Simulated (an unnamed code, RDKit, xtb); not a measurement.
# C3H7NS: ranking a sample of isomers, part 2 of 2

Which of a sample of isomers of C3H7NS is the most stable in the gas at 298.15 K, and what are its properties? The sample is small against all isomers, and the most stable one of this formula need not be in it.

xtb, the unnamed code and PySCF; isolated molecules. Earlier steps stand in the parts before.

## (7) Are they minima? Harmonic frequencies

The lowest few in one piece go on as finalists. Harmonic vibrations at PBE0-D3(BJ)/def2-SVP test each finalist and give the zero-point energy and the thermal terms. The first, c490b:

Contents of input.yaml:

```yaml
crystal:
  periodic: [false, false, false]
  atoms:
    - {symbol: C, position_ang: [0.008761, 1.913062, 2.231240]}
    - {symbol: C, position_ang: [0.239032, 0.208400, 0.488393]}
    - {symbol: C, position_ang: [1.203894, -0.461259, -0.451524]}
    - {symbol: N, position_ang: [0.769495, 1.161073, 1.269191]}
    - {symbol: S, position_ang: [-1.360669, -0.209036, 0.547567]}
    - {symbol: H, position_ang: [-0.810784, 2.460223, 1.738226]}
    - {symbol: H, position_ang: [-0.457236, 1.240869, 2.969419]}
    - {symbol: H, position_ang: [0.674421, 2.621529, 2.741474]}
    - {symbol: H, position_ang: [1.756976, 1.361278, 1.174193]}
    - {symbol: H, position_ang: [2.229325, -0.065855, -0.373863]}
    - {symbol: H, position_ang: [1.221168, -1.540931, -0.247056]}
    - {symbol: H, position_ang: [0.850686, -0.338007, -1.484779]}
basis:
  gaussian:
    orbitals: def2-SVP
hamiltonian:
  xc: pbe0
  dispersion: d3bj
scf:
  lower_state_search: off
phonons: {}
```

Run with:

```sh
$ dft run input.yaml --threads 2 --pin off --max-ram 4350MiB --events-out events.jsonl --progress --plain --runs-dir runs
```

Output, cut to the lines that bear on the results:

```text
Warning: RAYON_NUM_THREADS=2 ignored (pool sized by the plan → 2); use --threads N
Functional definition: PBE0
  name "PBE0"
[...]
1222 factors; integrals over basis functions are off by at most 3.4e-4 eV
[...]
mean field -15534.55813232 eV, -570.8844816610 hartree, gradient 5.4e-6 eV, S^2 0.000000; 0 other end points of the search recorded, 0 dependent functions left out
[...]
reference -15534.55815799 eV, -570.8844826046 hartree; 24, 24 occupied and 85, 85 virtual orbitals, 1222 factors
[...]
1222 factors; integrals over basis functions are off by at most 3.4e-4 eV
mean field -15534.55795068 eV, -570.8844749859 hartree, gradient 1.3e-6 eV, S^2 0.000000; 0 other end points of the search recorded, 0 dependent functions left out
[...]
reference -15534.55797635 eV, -570.8844759293 hartree; 24, 24 occupied and 85, 85 virtual orbitals, 1222 factors
[...]
Atom 6 at    -0.457236     1.240869     2.969419 Å, force     0.000049    -0.000359     0.000229 eV/Å
Atom 7 at     0.674421     2.621529     2.741474 Å, force    -0.000028     0.000142    -0.000195 eV/Å
Atom 8 at     1.756976     1.361278     1.174193 Å, force     0.000530    -0.000265     0.000283 eV/Å
Atom 9 at     2.229325    -0.065855    -0.373863 Å, force    -0.000017    -0.000132    -0.000041 eV/Å
Atom 10 at     1.221168    -1.540931    -0.247056 Å, force     0.000071    -0.000312    -0.000154 eV/Å
Atom 11 at     0.850686    -0.338007    -1.484779 Å, force    -0.000027     0.000018    -0.000274 eV/Å
Dipole moment:     0.837327     0.398272     0.145953 e Å
Vibrations: 23.17 106.13 208.47 255.05 369.01 482.54 546.36 566.76 738.67 966.46 1023.72 1105.33 1138.79 1151.91 1248.78 1378.17 1389.81 1432.72 1433.25 1444.88 1473.08 1481.58 1580.20 3052.74 3058.71 3133.96 3163.32 3179.83 3181.14 3652.63 cm⁻¹, zero-point energy 2.725617 eV
Checks for a lower state left out: stability, starts, cluster_reference, orbital_swaps, neighbouring_geometries, increment
```

Wall time 2.5 min (2 threads of Arm Neoverse V1, shared host); peak memory 0.21 GiB.

## (8) Thermal terms of the finalists

At 298.15 K and 1 atm, ideal gas, rigid rotor and harmonic oscillator:

| label | SMILES | spin | point group | lowest mode (cm⁻¹) | zero-point (kcal/mol) | G − E (kcal/mol) |
| --- | --- | --- | --- | --- | --- | --- |
| c490b | CNC(C)=S | singlet | Cs | 23 | 62.9 | 42.9 |
| c602d | N=CCCS | singlet | C1 | 77 | 61.3 | 41.7 |
| c608a | C/N=C/CS | singlet | C1 | 76 | 60.7 | 41.2 |

Chiral structures get −RT ln 2 for their mirror image.

## (9) Last filter: a higher level

Each finalist gets a single point at CCSD(T)/def2-SVP + MP2/def2-TZVPP - MP2/def2-SVP.

c490b, CCSD(T)/def2-SVP:

input.yaml: that of step 7 with these lines changed.

```diff
@@ -16,9 +16,4 @@
 basis:
-  gaussian:
-    orbitals: def2-SVP
-hamiltonian:
-  xc: pbe0
-  dispersion: d3bj
-scf:
-  lower_state_search: off
-phonons: {}
+  gaussian: {orbitals: def2-SVP}
+total_charge: 0
+correlation: {method: ccsd_t, frozen_orbitals: {H: 0, S: 5, C: 1, "N": 1}}
```

Run with:

```sh
$ dft run input.yaml --threads 2 --pin off --max-ram 4350MiB --events-out events.jsonl --progress --plain --runs-dir runs
```

Output, cut to the lines that bear on the results:

```text
Warning: RAYON_NUM_THREADS=2 ignored (pool sized by the plan → 2); use --threads N
Functional definition: HF
  name "HF"
[...]
1106 factors; integrals over basis functions are off by at most 1.5e-3 eV
[...]
mean field -15494.32749396 eV, -569.4060329705 hartree, gradient 2.2e-6 eV, S^2 0.000000; 0 other end points of the search recorded, 0 dependent functions left out
9 core orbitals not correlated: weight in the atoms' cores, before any rotation towards them, 1.000 or more for the frozen orbitals, at most 0.000 for the correlated occupied ones
reference -15494.32749396 eV, -569.4060329705 hartree; 15, 15 occupied and 85, 85 virtual orbitals, 1106 factors
second order -19.48140847 eV of doubles, -0.00000000 eV of singles
cycle   1  -20.22100283 eV  change   -7.4e-1 eV  update   1.1e-1
[...]
cycle  10  -20.91403693 eV  change    1.9e-5 eV  update   2.4e-5
perturbative correction -0.72962024 eV, -0.0268130494 hartree
Total energy: -15515.97115113 eV, -570.2014227012 hartree
```

Wall time 12 s (2 threads of Arm Neoverse V1, shared host); peak memory 0.53 GiB.

## (10) c490b at MP2/def2-TZVPP

Contents of input.yaml:

```yaml
crystal:
  periodic: [false, false, false]
  atoms:
    - symbol: C
      position_ang: [0.008761, 1.913062, 2.231240]
    - symbol: C
      position_ang: [0.239032, 0.208400, 0.488393]
    - symbol: C
      position_ang: [1.203894, -0.461259, -0.451524]
    - symbol: N
      position_ang: [0.769495, 1.161073, 1.269191]
    - symbol: S
      position_ang: [-1.360669, -0.209036, 0.547567]
    - symbol: H
      position_ang: [-0.810784, 2.460223, 1.738226]
    - symbol: H
      position_ang: [-0.457236, 1.240869, 2.969419]
    - symbol: H
      position_ang: [0.674421, 2.621529, 2.741474]
    - symbol: H
      position_ang: [1.756976, 1.361278, 1.174193]
    - symbol: H
      position_ang: [2.229325, -0.065855, -0.373863]
    - symbol: H
      position_ang: [1.221168, -1.540931, -0.247056]
    - symbol: H
      position_ang: [0.850686, -0.338007, -1.484779]
basis:
  gaussian:
    orbitals: def2-TZVPP
correlation:
  method: mp2
  frozen_orbitals: {H: 0, S: 5, C: 1, "N": 1}
```

Run with:

```sh
$ dft run input.yaml --threads 2 --pin off --max-ram 4350MiB --events-out events.jsonl --progress --plain --runs-dir runs
```

Output:

```text
Warning: RAYON_NUM_THREADS=2 ignored (pool sized by the plan → 2); use --threads N
Functional definition: HF
  name "HF"
  exchange = exact_x
  correlation = 0
1545 factors; integrals over basis functions are off by at most 1.4e-3 eV
mean field evaluation 1: about -15499.9582 eV, gradient 3.2e1 eV
mean field evaluation 2: about -15500.2287 eV, gradient 3.3e1 eV
mean field evaluation 4: about -15503.2412 eV, gradient 4.0e0 eV
mean field evaluation 8: about -15503.2955 eV, gradient 3.3e-1 eV
mean field -15503.29622559 eV, -569.7356277787 hartree, gradient 5.1e-6 eV, S^2 0.000000; 0 other end points of the search recorded, 0 dependent functions left out
9 core orbitals not correlated: weight in the atoms' cores, before any rotation towards them, 1.000 or more for the frozen orbitals, at most 0.000 for the correlated occupied ones
reference -15503.29622559 eV, -569.7356277787 hartree; 15, 15 occupied and 240, 240 virtual orbitals, 1545 factors
second order -24.29551118 eV of doubles, -0.00000000 eV of singles
Total energy: -15527.59173677 eV, -570.6284713466 hartree
```

Run time: 8.1 s. Hardware: 2 threads of Arm Neoverse V1, shared host; peak memory 0.66 GiB.

## (11) c602d at CCSD(T)/def2-SVP

Contents of input.yaml:

```yaml
crystal:
  periodic: [false, false, false]
  atoms:
    - {symbol: C, position_ang: [-1.296254, -0.426617, 0.749349]}
    - {symbol: C, position_ang: [-1.327922, 1.067423, 0.636659]}
    - {symbol: C, position_ang: [-0.056262, 1.739727, 1.130174]}
    - {symbol: N, position_ang: [-1.712654, -1.172729, -0.185397]}
    - {symbol: S, position_ang: [1.463343, 1.134715, 0.330818]}
    - {symbol: H, position_ang: [-1.629690, -2.157815, 0.082798]}
    - {symbol: H, position_ang: [-0.899645, -0.816905, 1.709510]}
    - {symbol: H, position_ang: [-1.538798, 1.324657, -0.413285]}
    - {symbol: H, position_ang: [-2.178040, 1.445975, 1.235398]}
    - {symbol: H, position_ang: [0.104466, 1.531697, 2.200573]}
    - {symbol: H, position_ang: [-0.127590, 2.832780, 1.028040]}
    - {symbol: H, position_ang: [1.066760, 1.361156, -0.940646]}
basis:
  gaussian:
    orbitals: def2-SVP
magnetization:
  spin_polarized: false
  initial_magnetization: 0
correlation:
  method: ccsd_t
  frozen_orbitals: {H: 0, S: 5, C: 1, "N": 1}
```

Run with:

```sh
$ dft run input.yaml --threads 2 --pin off --max-ram 4350MiB --events-out events.jsonl --progress --plain --runs-dir runs
```

Output, cut to the lines that bear on the results:

```text
Warning: RAYON_NUM_THREADS=2 ignored (pool sized by the plan → 2); use --threads N
Functional definition: HF
  name "HF"
[...]
1105 factors; integrals over basis functions are off by at most 1.3e-3 eV
[...]
mean field -15493.67998850 eV, -569.3822375841 hartree, gradient 1.4e-6 eV, S^2 0.000000; 0 other end points of the search recorded, 0 dependent functions left out
9 core orbitals not correlated: weight in the atoms' cores, before any rotation towards them, 1.000 or more for the frozen orbitals, at most 0.000 for the correlated occupied ones
reference -15493.67998850 eV, -569.3822375841 hartree; 15, 15 occupied and 85, 85 virtual orbitals, 1105 factors
second order -19.44026970 eV of doubles, -0.00000000 eV of singles
cycle   1  -20.33768335 eV  change   -9.0e-1 eV  update   9.8e-2
[...]
cycle   9  -21.01273838 eV  change    4.1e-6 eV  update   1.4e-5
perturbative correction -0.69478960 eV, -0.0255330470 hartree
Total energy: -15515.38751648 eV, -570.1799745234 hartree
```

It took 12 s on 2 threads of Arm Neoverse V1, shared host; peak memory 0.53 GiB.

## (12) Putting it together

Energies in kcal/mol from c490b; G adds the thermal terms to the CCSD(T)/def2-SVP + MP2/def2-TZVPP - MP2/def2-SVP energy. The columns left of the relaxed level are at the tight-binding geometries.

| label | SMILES | spin | GFN2-xTB | HF/STO-3G | r2SCAN-D4/def2-SVP | PBE0-D3(BJ)/def2-SVP | HF/def2-SVP | MP2/def2-SVP | CCSD(T)/def2-SVP + MP2/def2-TZVPP - MP2/def2-SVP | G | share at equilibrium | T1 |
| --- | --- | --- | --- | --- | --- | --- | --- | --- | --- | --- | --- | --- |
| c490b | CNC(C)=S | singlet | 0.0 | 0.0 | 0.0 | 0.0 | 0.0 | 0.0 | 0.0 | 0.0 | 100.0 % | 0.016 |
| c602d | N=CCCS | singlet | 23.5 | 4.3 | 21.8 | 19.5 | 14.9 | 15.9 | 12.9 | 11.7 | < 0.1 % | 0.010 |
| c608a | C/N=C/CS | singlet | 16.8 | 1.7 | 23.0 | 21.7 | 17.0 | 19.1 | 16.1 | 14.4 | < 0.1 % | 0.011 |

Lowest found: c490b, `CNC(C)=S`, a singlet of point group Cs. Bond lengths: C2–C3 1.504 Å, C1–N4 1.439 Å, C2–N4 1.341 Å, C2–S5 1.654 Å, C1–H6 1.102 Å, C1–H7 1.102 Å, C1–H8 1.098 Å, N4–H9 1.012 Å, C3–H10 1.102 Å, C3–H11 1.099 Å, C3–H12 1.099 Å. Some angles: C3–C2–N4 115.2°, C3–C2–S5 122.0°, N4–C2–S5 122.7°, C1–N4–C2 123.5°, C2–C3–H10 113.2°, C2–C3–H11 109.3°, C2–C3–H12 109.4°, C1–N4–H9 118.4°, C2–N4–H9 118.2°, N4–C1–H6 110.7°.

```xyz
12

C     0.0088    1.9131    2.2312
C     0.2390    0.2084    0.4884
C     1.2039   -0.4613   -0.4515
N     0.7695    1.1611    1.2692
S    -1.3607   -0.2090    0.5476
H    -0.8108    2.4602    1.7382
H    -0.4572    1.2409    2.9694
H     0.6744    2.6215    2.7415
H     1.7570    1.3613    1.1742
H     2.2293   -0.0659   -0.3739
H     1.2212   -1.5409   -0.2471
H     0.8507   -0.3380   -1.4848
```

## (13) Summary of results

This closing draws on all 2 parts.

```
                                                       quantity                                                                     value
                                         lowest structure found                                                     CNC(C)=S, singlet, Cs
                                                  next finalist                                N=CCCS, singlet, 11.7 kcal/mol higher in G
                      share at equilibrium, among the finalists                                                                   100.0 %
                                                         funnel  16 starts, 16 minima at GFN2-xTB, 12 screening runs, 3 relaxed, 3 ranked
harmonic wavenumbers, lowest and highest (PBE0-D3(BJ)/def2-SVP)                                                          23 and 3653 cm⁻¹
                            rotational constants, same geometry                                              0.1656, 0.1231, 0.07251 cm⁻¹
```

The lowest structure found is `CNC(C)=S`. The margin of 11.7 kcal/mol over the next finalist is beyond the usual error of the last level; it says nothing of structures that weren't ranked. GFN2-xTB, HF/STO-3G, r2SCAN-D4/def2-SVP, PBE0-D3(BJ)/def2-SVP, HF/def2-SVP and MP2/def2-SVP already put its bonding pattern lowest among the structures in one piece. 6 minima inside the window were never screened. Lowest found is not proven lowest: the search is finite, and each finalist counts with one conformer. Only 5 drawn patterns were tried, so whole families of isomers are missing, and the result ranks this sample alone. The lowest isomer need not be the one that is made and kept in a bottle, which depends on barriers.
